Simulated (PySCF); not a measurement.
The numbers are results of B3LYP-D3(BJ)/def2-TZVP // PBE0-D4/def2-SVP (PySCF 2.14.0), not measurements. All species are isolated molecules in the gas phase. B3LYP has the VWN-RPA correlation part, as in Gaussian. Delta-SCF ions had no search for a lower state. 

Reference species (SMILES): `S` (neutral, multiplicity 1).

- HOMO: -7.22 eV
- vertical ionisation energy (Delta-SCF): 10.40 eV

Changed species: `c1ccncc1` (free base pyridine; the reference has free base H2S).

Q: What does the change do to the HOMO and vertical ionisation energy (Delta-SCF)?

A: the HOMO increases by 0.07 eV, to -7.15 eV; the vertical ionisation energy (Delta-SCF) falls by 0.90 eV, to 9.50 eV.
